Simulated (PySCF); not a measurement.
Compound: C4H4O2.
Z-matrix (Å and degrees, PBE0-D3(BJ)/def2-SVP geometry), rows numbered from 1:
```
O 
C   1  1.1879
O   2  1.3613  1  125.38
C   3  1.3406  2  117.59  1    -0.07
C   4  1.2928  3  151.48  2    -0.30
C   4  1.4729  3  141.75  2   179.36
H   2  1.1076  1  126.61  3   179.82
H   5  1.0844  4  152.30  6   179.41
H   6  1.1027  4  120.01  5   105.45
H   6  1.1026  4  119.99  5  -105.59
```

Computed with PBE0-D3(BJ)/def2-SVP geometry optimisation, gas phase (PySCF).

Masses are those of the commonest isotopes; rigid-rotor values at the optimised geometry. The values belong to one conformer with, in the numbering `[O:1]=[CH:2][O:3][C:4]1=[CH:5][CH2:6]1`, O1–C2–O3–C4 0°, C2–O3–C4–C5 0°.

(1) Give the principal moments of inertia and the rotational constants in MHz.

(2) What kind of rotor is it?

(3) What does the inertial defect say?

(4) Predict some low-J microwave lines.

(5) Estimate the classical rotational partition function at 10 K, 50 K and 298.15 K.

## Answers

(1) Ia = 47.74, Ib = 189.56, Ic = 233.88 u·Å²; 505379 MHz·u·Å²/I gives A = 10586, B = 2666, C = 2161 MHz.

(2) An asymmetric top; Ray's κ = -0.880.

(3) Not planar: Δ = Ic − Ia − Ib = -3.42 u·Å². For a rigid frame Δ = −2 Σ m c², so Σ m c² = 1.71 u·Å² lies off the ab plane, practically all of it from hydrogen. The atom farthest from that plane is 0.93 Å away.

(4) The dipole components are |μa| = 0.01 D, |μb| = 1.00 D, |μc| = 0.00 D; the mirror of this Cs structure is the ab plane, so μc vanishes by symmetry (the 0.01 D computed is a residue) and there are no c-type lines. The squared components, which scale the intensities, stand as 0.00 : 1.00 (a : b). Some lines, for components of 0.1 D or more:

| type | branch | J(Ka,Kc) | MHz | lower level (cm⁻¹) |
| --- | --- | --- | --- | --- |
| b | R | 5(1,4) ← 4(2,3) | 3252 | 2.700 |
| b | R | 1(1,1) ← 0(0,0) | 12747 | 0.000 |
| b | Q | 5(2,3) ← 5(1,4) | 21632 | 2.808 |
| b | Q | 3(2,2) ← 3(1,3) | 26047 | 1.188 |
| b | Q | 4(2,3) ← 4(1,4) | 27084 | 1.796 |
| b | R | 3(2,2) ← 2(1,1) | 38240 | 0.781 |
| b | R | 3(2,1) ← 2(1,2) | 39872 | 0.730 |
| b | Q | 5(3,2) ← 5(2,3) | 40282 | 3.530 |
| b | Q | 3(3,0) ← 3(2,1) | 40760 | 2.060 |
| b | Q | 5(3,3) ← 5(2,4) | 41065 | 3.503 |
| b | R | 3(3,1) ← 2(2,0) | 55333 | 1.574 |
| b | Q | 5(4,2) ← 5(3,3) | 57144 | 4.873 |
| b | Q | 4(4,1) ← 4(3,2) | 57165 | 4.065 |
| b | R | 4(3,2) ← 3(2,1) | 60112 | 2.060 |
| b | R | 4(3,1) ← 3(2,2) | 60233 | 2.056 |
| b | R | 5(3,3) ← 4(2,2) | 64799 | 2.711 |

(5) Point group Cs, symmetry number σ = 1; q = (√π/σ)·√((kT/h)³/(ABC)), k/h = 20836.6 MHz/K: 683 at 10 K, 7630 at 50 K, 111000 at 298.15 K.

PBE0-D3(BJ)/def2-SVP frequencies: not computed here. These are rigid-rotor constants of the computed structure; measured ground-state constants (B0) also hold zero-point vibration.

Time: 20 s wall. Hardware: one thread, Arm Neoverse V2, on a shared host. That covers the optimisation of the geometry.
